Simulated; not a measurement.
Input for the program: U-CCSD(T)/cc-pVDZ on H2O (SMILES O), a point of a bond scan (R = 2.214 Å).

Input:
```yaml
crystal:
  periodic: [false, false, false]
  atoms:
    - {symbol: O, position_ang: [-0.00055017, 0.11688585, 0.00000000]}
    - {symbol: H, position_ang: [-1.75373957, -1.23558331, 0.00000000]}
    - {symbol: H, position_ang: [1.76529309, -1.21901963, 0.00000000]}
basis:
  gaussian:
    orbitals: cc-pVDZ
correlation: {method: ccsd_t, electrons: outside_noble_gas}
scf: {omitted_lower_state_checks: [cluster_reference]}
magnetization: {spin_polarized: true, initial_magnetization: 0}
```

It printed:

```
WARN dft: RAYON_NUM_THREADS=2 ignored (pool sized by the plan → 2); use --threads N
Functional definition: HF
these checks for a lower state are left out or cut short: cluster_reference
integrals: 0.00 GiB planned
218 factors; integrals over basis functions are off by at most 1.0e-3 eV
mean field: 0.04 GiB planned
mean field evaluation 1: about -2041.9176 eV, gradient 4.2e1 eV
mean field evaluation 2: about -2041.9173 eV, gradient 4.2e1 eV
mean field evaluation 4: about -2054.3583 eV, gradient 5.9e0 eV
mean field evaluation 8: about -2054.5356 eV, gradient 1.7e-1 eV
mean field evaluation 16: about -2054.6714 eV, gradient 9.1e-1 eV
mean field evaluation 32: about -2062.3410 eV, gradient 2.3e0 eV
mean field evaluation 64: about -2059.5140 eV, gradient 1.7e1 eV
mean field evaluation 96: about -2062.2500 eV, gradient 3.8e-2 eV
mean field evaluation 128: about -2061.7940 eV, gradient 6.5e0 eV
mean field evaluation 160: about -2056.0222 eV, gradient 3.7e0 eV
mean field evaluation 192: about -2054.3973 eV, gradient 5.6e0 eV
mean field -2062.39554413 eV, -75.7916383049 hartree, gradient 6.2e-7 eV, S^2 1.919629; 18 other end points of the search recorded, 0 dependent functions left out
1 core orbitals not correlated
reference -2062.39554413 eV, -75.7916383049 hartree; 4, 4 occupied and 19, 19 virtual orbitals, 218 factors
second order -2.86627537 eV of doubles, -0.00000000 eV of singles
coupled cluster: 0.05 GiB planned
cycle   1  -3.19888624 eV  change   -3.3e-1 eV  update   3.3e-2
cycle   2  -3.29653784 eV  change   -9.8e-2 eV  update   1.5e-2
cycle   3  -3.31263416 eV  change   -1.6e-2 eV  update   1.0e-2
cycle   4  -3.31445580 eV  change   -1.8e-3 eV  update   7.7e-3
cycle   5  -3.32643111 eV  change   -1.2e-2 eV  update   6.3e-3
cycle   6  -3.34502421 eV  change   -1.9e-2 eV  update   4.6e-3
cycle   7  -3.35107521 eV  change   -6.1e-3 eV  update   2.7e-3
cycle   8  -3.35422050 eV  change   -3.1e-3 eV  update   2.1e-3
cycle   9  -3.35693927 eV  change   -2.7e-3 eV  update   1.7e-3
cycle  10  -3.35899234 eV  change   -2.1e-3 eV  update   1.2e-3
cycle  11  -3.36019082 eV  change   -1.2e-3 eV  update   5.0e-4
cycle  12  -3.36023854 eV  change   -4.8e-5 eV  update   1.2e-4
cycle  13  -3.36023961 eV  change   -1.1e-6 eV  update   4.5e-5
cycle  14  -3.36023957 eV  change    4.3e-8 eV  update   2.2e-5
cycle  15  -3.36024443 eV  change   -4.9e-6 eV  update   1.4e-5
cycle  16  -3.36025161 eV  change   -7.2e-6 eV  update   9.0e-6
coupled cluster: 0.05 GiB planned
perturbative correction -0.05931047 eV, -0.0021796197 hartree
WARN: the results are in doubt because among natural orbitals full CI differs from the method by -0.095 eV
Total energy: -2065.81510622 eV, -75.9173048937 hartree
In doubt: among natural orbitals full CI differs from the method by -0.095 eV
Checks for a lower state left out: cluster_reference
```

The calculation finished and met its thresholds. Its determinant has ⟨S²⟩ = 1.92, a mixture of spin states.

Warnings raised: large difference.

Cost: about 1.8 core-seconds (a rough figure).
